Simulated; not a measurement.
## Rock-salt CaO: band gap by level of theory

No measured gap is given here.

```json
[
 {"level (code)": "LDA", "value (eV)": "3.49 (indirect)", "cell (Å³/atom)": "13.92"},
 {"level (code)": "PBE", "value (eV)": "3.66 (indirect)", "cell (Å³/atom)": "13.92"},
 {"level (code)": "PBE-D4", "value (eV)": "3.65 (indirect)", "cell (Å³/atom)": "13.82"},
 {"level (code)": "rVV10", "value (eV)": "3.59", "cell (Å³/atom)": "14.05"},
 {"level (code)": "r²SCAN", "value (eV)": "4.20 (indirect)", "cell (Å³/atom)": "13.92"},
 {"level (code)": "HSE06", "value (eV)": "5.31 (indirect)", "cell (Å³/atom)": "13.92"},
 {"level (code)": "PBE0", "value (eV)": "6.05 (indirect)", "cell (Å³/atom)": "13.92"},
 {"level (code)": "Hartree–Fock", "value (eV)": "13.97 (indirect)", "cell (Å³/atom)": "13.92"},
 {"level (code)": "G0W0@HSE06", "value (eV)": "6.89 (indirect)", "cell (Å³/atom)": "13.92"},
 {"level (code)": "G0W0@PBE", "value (eV)": "6.12 (indirect)", "cell (Å³/atom)": "13.92"},
 {"level (code)": "G0W0@PBEsol+SOC", "value (eV)": "6.18", "cell (Å³/atom)": "13.97"}
]
```

Computed values are for a static lattice.  rVV10: the gap is read on the k mesh or supercell of the run alone and can be too large. G0W0@HSE06: GW on a hybrid start was not checked against another program. G0W0@PBEsol+SOC: spin–orbit coupling enters as the shift of the gap found with a semilocal functional. Values are at the measured cell; PBE-D4 at the level's own equilibrium cell; rVV10 at the level's own relaxed cell. Cutoffs and k meshes differ between the levels. The program's density-functional and Hartree–Fock values are scalar-relativistic unless marked +SOC, with PAW data made under PBE.

The program is a first-principles code.
